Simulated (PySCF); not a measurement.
# C4H7F (SMILES C/C=C/CF): MP2/pc-0

What is the vertical ionisation energy of C4H7F at MP2/pc-0? The job is set up through a Python script.

Program for the calculation: PySCF 2.14.0.

## 1. The structure to begin with

C4H7F has 12 atoms, charge 0, and is taken as a singlet. SMILES: `C/C=C/CF`. The coordinates come from a GFN2-xTB relaxation. This is one conformer, not always the lowest.

Bond lengths: C1–C2 1.490 Å, C2–C3 1.322 Å, C3–C4 1.496 Å, C4–F5 1.373 Å, C1–H6 1.087 Å, C1–H7 1.089 Å, C1–H8 1.089 Å, C2–H9 1.081 Å, C3–H10 1.081 Å, C4–H11 1.098 Å, C4–H12 1.098 Å. Some angles: C1–C2–C3 124.5°, C2–C3–C4 124.9°, C3–C4–F5 112.4°, C1–C2–H9 115.9°, C3–C2–H9 119.6°, C2–C1–H6 111.2°, C2–C1–H7 110.2°, C2–C1–H8 110.0°, C2–C3–H10 121.4°, C4–C3–H10 113.6°.

## 2. The energy at MP2/pc-0

The input, input.xyz:

```xyz
12

C     -1.033350     1.148750     1.197850
C     -0.614270     0.141790     0.182340
C      0.639870    -0.102070    -0.156880
C      1.072100    -1.116840    -1.166950
F      0.007690    -1.737920    -1.771360
H     -0.179210     1.704300     1.575120
H     -1.746670     1.847090     0.762790
H     -1.526800     0.652010     2.032240
H     -1.413210    -0.412710    -0.289970
H      1.461610     0.433730     0.298140
H      1.671090    -1.907880    -0.696250
H      1.661130    -0.650250    -1.967070
```

The input, input.py:

```python
from pyscf import gto, mp

molecule = gto.Mole()
molecule.atom = 'input.xyz'
molecule.max_memory = 1860
molecule.basis = 'pc-0'
molecule.verbose = 3
molecule.build()

hf = molecule.RHF()
hf.conv_tol = 1e-10
hf.kernel()
if not hf.converged:
    hf = hf.newton().run(hf.mo_coeff, hf.mo_occ)

pt = mp.MP2(hf, frozen=5).run()
etot = pt.e_tot
print('E = %.10f Eh' % etot)
```

The run is started by

```sh
$ OMP_NUM_THREADS=1 python input.py
```

Log:

```text
converged SCF energy = -254.208191939585
E(RMP2) = -254.631182995437  E_corr = -0.422991055852029
E(SCS-RMP2) = -254.631346476547  E_corr = -0.423154536961778
E = -254.6311829954 Eh
```

It took 1.1 s on 1 thread of Arm Neoverse V1, shared host; peak memory 0.14 GiB.

## 3. The doublet cation at the same level

The input, input.py:

```python
from pyscf import gto, scf, mp

mol = gto.M(
    atom=[
    ('C', (-1.033350, 1.148750, 1.197850)),
    ('C', (-0.614270, 0.141790, 0.182340)),
    ('C', (0.639870, -0.102070, -0.156880)),
    ('C', (1.072100, -1.116840, -1.166950)),
    ('F', (0.007690, -1.737920, -1.771360)),
    ('H', (-0.179210, 1.704300, 1.575120)),
    ('H', (-1.746670, 1.847090, 0.762790)),
    ('H', (-1.526800, 0.652010, 2.032240)),
    ('H', (-1.413210, -0.412710, -0.289970)),
    ('H', (1.461610, 0.433730, 0.298140)),
    ('H', (1.671090, -1.907880, -0.696250)),
    ('H', (1.661130, -0.650250, -1.967070)),
],
    basis='pc-0',
    spin=1,
    verbose=4,
    charge=1,
    max_memory=1860,
)

mf = scf.UHF(mol)
mf.conv_tol = 1e-10
mf.kernel()
if not mf.converged:
    mf = mf.newton().run(mf.mo_coeff, mf.mo_occ)

pt = mp.MP2(mf, frozen=5).run()
e_final = pt.e_tot
print('Final energy', e_final)
```

The run is started by

```sh
$ OMP_NUM_THREADS=1 python input.py
```

Log:

```text
PySCF version 2.14.0

[INPUT] num. atoms = 12
[INPUT] num. electrons = 39
[INPUT] charge = 1
[INPUT] spin (= nelec alpha-beta = 2S) = 1
[INPUT] symmetry False subgroup None
[INPUT] Mole.unit = angstrom
[INPUT] Symbol           X                Y                Z      unit          X                Y                Z       unit  Magmom
[INPUT]  1 C     -1.033350000000   1.148750000000   1.197850000000 AA   -1.952748490819   2.170822885594   2.263608438310 Bohr   0.0
[INPUT]  2 C     -0.614270000000   0.141790000000   0.182340000000 AA   -1.160802066537   0.267944267202   0.344572661553 Bohr   0.0
[INPUT]  3 C      0.639870000000  -0.102070000000  -0.156880000000 AA    1.209179055325  -0.192884345534  -0.296460234422 Bohr   0.0
[INPUT]  4 C      1.072100000000  -1.116840000000  -1.166950000000 AA    2.025975378146  -2.110521724959  -2.205215901061 Bohr   0.0
[INPUT]  5 F      0.007690000000  -1.737920000000  -1.771360000000 AA    0.014531993898  -3.284192826404  -3.347385268010 Bohr   0.0
[INPUT]  6 H     -0.179210000000   1.704300000000   1.575120000000 AA   -0.338657818783   3.220660234096   2.976545413325 Bohr   0.0
[INPUT]  7 H     -1.746670000000   1.847090000000   0.762790000000 AA   -3.300727929994   3.490494227423   1.441464190557 Bohr   0.0
[INPUT]  8 H     -1.526800000000   0.652010000000   2.032240000000 AA   -2.885233846986   1.232120330478   3.840377019386 Bohr   0.0
[INPUT]  9 H     -1.413210000000  -0.412710000000  -0.289970000000 AA   -2.670579856497  -0.779908868869  -0.547963884340 Bohr   0.0
[INPUT] 10 H      1.461610000000   0.433730000000   0.298140000000 AA    2.762042600926   0.819630912008   0.563402946778 Bohr   0.0
[INPUT] 11 H      1.671090000000  -1.907880000000  -0.696250000000 AA    3.157902429499  -3.605370678535  -1.315721814228 Bohr   0.0
[INPUT] 12 H      1.661130000000  -0.650250000000  -1.967070000000 AA    3.139080757299  -1.228794412498  -3.717223567848 Bohr   0.0

nuclear repulsion = 169.745230836499
number of shells = 17
number of NR pGTOs = 91
number of NR cGTOs = 59
basis = pc-0
ecp = {}

******** <class 'pyscf.scf.uhf.UHF'> ********
method = UHF
initial guess = minao
damping factor = 0
level_shift factor = 0
DIIS = <class 'pyscf.scf.diis.CDIIS'>
diis_start_cycle = 1
diis_space = 8
diis_damp = 0
SCF conv_tol = 1e-10
SCF conv_tol_grad = None
SCF max_cycles = 50
direct_scf = True
direct_scf_tol = 1e-13
number electrons alpha = 20  beta = 19
Set gradient conv threshold to 1e-05
init E= -254.770599183481
[... the frontier-level lines of each cycle are left out ...]

cycle= 1 E= -253.74490831222  delta_E= 1.03  |g|= 0.461  |ddm|= 2.32
cycle= 2 E= -253.863250830236  delta_E= -0.118  |g|= 0.221  |ddm|= 0.699
cycle= 3 E= -253.883402536768  delta_E= -0.0202  |g|= 0.0451  |ddm|= 0.224
cycle= 4 E= -253.885887031733  delta_E= -0.00248  |g|= 0.0175  |ddm|= 0.0797
cycle= 5 E= -253.886451352564  delta_E= -0.000564  |g|= 0.00799  |ddm|= 0.0338
cycle= 6 E= -253.886650881801  delta_E= -0.0002  |g|= 0.00255  |ddm|= 0.0259
cycle= 7 E= -253.88666659426  delta_E= -1.57e-05  |g|= 0.000946  |ddm|= 0.00825
cycle= 8 E= -253.886668450954  delta_E= -1.86e-06  |g|= 0.000488  |ddm|= 0.00246
cycle= 9 E= -253.886669025525  delta_E= -5.75e-07  |g|= 0.000218  |ddm|= 0.0016
cycle= 10 E= -253.886669185161  delta_E= -1.6e-07  |g|= 7.63e-05  |ddm|= 0.00101
cycle= 11 E= -253.886669201748  delta_E= -1.66e-08  |g|= 3.18e-05  |ddm|= 0.000316
cycle= 12 E= -253.886669204024  delta_E= -2.28e-09  |g|= 1.25e-05  |ddm|= 0.00012
cycle= 13 E= -253.886669204334  delta_E= -3.09e-10  |g|= 4.52e-06  |ddm|= 4.11e-05
cycle= 14 E= -253.886669204368  delta_E= -3.47e-11  |g|= 1.76e-06  |ddm|= 1.47e-05
Extra cycle  E= -253.886669204371  delta_E= -2.73e-12  |g|= 1.06e-06  |ddm|= 2.56e-06
converged SCF energy = -253.886669204371  <S^2> = 0.75397704  2S+1 = 2.0039731

******** <class 'pyscf.mp.ump2.UMP2'> ********
nocc = (np.int64(15), np.int64(14)), nmo = (54, 54)
frozen orbitals 5
E(UMP2) = -254.277398402859  E_corr = -0.390729198487662
E(SCS-UMP2) = -254.276717588024  E_corr = -0.390048383653338
E_corr(same-spin) = -0.0909538321521416
E_corr(oppo-spin) = -0.29977536633552
Final energy -254.2773984028587
```

Run time: 1.4 s. Hardware: 1 thread of Arm Neoverse V1, shared host; peak memory 0.14 GiB.

## 4. Summary of results

At MP2/pc-0, 5 core orbitals frozen:

```
                                                                  quantity          value
                                               singlet C4H7F: total energy  -254.63118 Eh
                       singlet C4H7F: dipole moment (Hartree–Fock density)         2.19 D
                        singlet C4H7F: HOMO energy (Hartree–Fock orbitals)       -9.93 eV
                        singlet C4H7F: LUMO energy (Hartree–Fock orbitals)        4.64 eV
                      singlet C4H7F: HOMO–LUMO gap (Hartree–Fock orbitals)       14.56 eV
                singlet C4H7F: correlation energy (5 core orbitals frozen)     -423.0 mEh
                                              doublet cation: total energy  -254.27740 Eh
doublet cation: HOMO energy (Hartree–Fock orbitals) (highest over α and β)      -18.19 eV
 doublet cation: LUMO energy (Hartree–Fock orbitals) (lowest over α and β)       -7.57 eV
               doublet cation: correlation energy (5 core orbitals frozen)     -390.7 mEh
                         doublet cation: ⟨S²⟩ of the reference determinant          0.754
                        vertical ionisation energy (to the doublet cation)       9.627 eV
```

**Reading.** The vertical ionisation energy comes to 9.63 eV (222 kcal/mol). Mulliken charges (doublet cation) of the mean-field density run from -0.64 on C1 to +0.35 on H9; they depend strongly on the basis.
